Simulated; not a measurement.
Reaction (homolysis of the C–O bond): `CCC(C)(C)O` → `CC[C](C)C`• + `[OH]`•

Program: an electronic-structure code. Geometries: PBE0-D4/def2-TZVP. ΔE: electronic, gas phase. CCSD(T)/CBS is the MP2 limit (def2-TZVPP, def2-QZVPP) plus CCSD(T) − MP2 in def2-TZVPP, frozen cores. This one scheme is used for every species. DFT in def2-TZVPP. B3LYP here is the variant with VWN-RPA as its local correlation; programs differ in this. No spin–orbit coupling; open shells (•) take unrestricted orbitals. One conformer a species, not always the lowest.

```json
{"level": "PBE-D4", "ΔE (kcal/mol)": "98.3", "difference from CCSD(T)/CBS": "-3.3"}
{"level": "PBE0-D4", "ΔE (kcal/mol)": "95.3", "difference from CCSD(T)/CBS": "-6.3"}
{"level": "B3LYP-D4", "ΔE (kcal/mol)": "93.1", "difference from CCSD(T)/CBS": "-8.5"}
{"level": "ωB97X-V", "ΔE (kcal/mol)": "99.2", "difference from CCSD(T)/CBS": "-2.4"}
{"level": "PBE", "ΔE (kcal/mol)": "96.6", "difference from CCSD(T)/CBS": "-5.0"}
{"level": "PBE0", "ΔE (kcal/mol)": "93.8", "difference from CCSD(T)/CBS": "-7.8"}
{"level": "HF/def2-TZVPP", "ΔE (kcal/mol)": "58.8", "difference from CCSD(T)/CBS": "-42.8"}
{"level": "MP2/def2-TZVPP", "ΔE (kcal/mol)": "107.1", "difference from CCSD(T)/CBS": "5.5"}
{"level": "SCS-MP2/def2-TZVPP", "ΔE (kcal/mol)": "103.1", "difference from CCSD(T)/CBS": "1.5"}
{"level": "CCSD/def2-TZVPP", "ΔE (kcal/mol)": "95.1", "difference from CCSD(T)/CBS": "-6.5"}
{"level": "CCSD(T)/CBS", "ΔE (kcal/mol)": "101.6", "difference from CCSD(T)/CBS": "0"}
```

Largest T1 diagnostic among the species: 0.011.

From PBE to PBE0 (25 % exact exchange), in def2-TZVPP and without D4, ΔE moves by −2.8 kcal/mol: exact exchange takes away binding that semilocal exchange gives to molecules. The D4 term adds +2.7 kcal/mol with B3LYP and +1.4 kcal/mol with PBE0; it sums over pairs of atoms, weighted by their polarisabilities, and B3LYP, whose exchange is more repulsive, gets the larger term. In def2-TZVPP, CCSD(T) changes the Hartree–Fock value by +39.9 kcal/mol (the triples alone add +3.7 kcal/mol) and MP2 changes it by +48.2 kcal/mol; breaking electron pairs costs correlation energy, which Hartree–Fock lacks.

CCSD(T)/CBS has its own doubt, a few kJ/mol and more with outer-core shells, so smaller differences from it don't rank the levels.

Wall-clock times of runs on species here (2 to 18 atoms): PBE0-D4/def2-TZVPP single point (3 runs), 0.41 to 12 s each on 2 threads, plus one NVIDIA H100 GPU for 2 of the runs; wB97X-V/def2-TZVPP single point (3 runs), 0.86 to 15 s each on 2 threads, plus one NVIDIA H100 GPU for 2 of the runs; MP2/def2-QZVPP single point (2 runs), 4.3 to 12 s each on one NVIDIA H100 GPU, with 2 threads; PBE0-D4/def2-TZVP vibrational analysis (2 runs), 2.7 s to 2.9 min each on 2 threads, plus one NVIDIA H100 GPU for one of the runs. The processor was AMD EPYC 7R13. The hosts and some GPUs were shared, and the program was a development build.
